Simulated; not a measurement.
Candidate structures of ZrO₂, relaxed level by level: ZrO2 (I4₁/amd, No. 141, 6 atoms in the cell; start mp-754403; a measured phase of this formula has another space group); ZrO2 (P2₁/c, No. 14); ZrO2 (P4₂/nmc, No. 137; high-temperature phase); ZrO2 (Pbca, No. 61, 24 atoms in the cell; start mp-1190186; a measured phase of this formula has another space group); ZrO2 (model structure, started from the cotunnite type, Pnma, No. 62, 12 atoms in the cell). Levels: PBEsol (plane waves, PAW).

Q: Rank the structures in energy at 0 K, level by level.

A: Lowest: PBEsol, ZrO2 (P2₁/c, No. 14). Energies above the lowest of these candidates, meV/atom:

| structure | PBEsol |
|---|---|
| ZrO2 (P2₁/c, No. 14) | 0 |
| ZrO2 (Pbca, No. 61, 24 atoms in the cell; start mp-1190186; a measured phase of this formula has another space group) | 14 |
| ZrO2 (P4₂/nmc, No. 137; high-temperature phase) | 26 |
| ZrO2 (I4₁/amd, No. 141, 6 atoms in the cell; start mp-754403; a measured phase of this formula has another space group) | 52 |
| ZrO2 (model structure, started from the cotunnite type, Pnma, No. 62, 12 atoms in the cell) | 68 |

Started from a measured cell: ZrO2 (P4₂/nmc, No. 137; high-temperature phase); ZrO2 (P2₁/c, No. 14).

Static-lattice energies; other structures than these can lie lower.

Note: the relaxation could not lower the start's symmetry, so the cell can be a saddle point above a distorted one.

A model structure was made by putting elements into a prototype or built by hand; it is no filed structure, need not be a known phase, and can be a saddle point held by its symmetry.

A start named mp-… is a Materials Project structure, which need not be a measured phase.
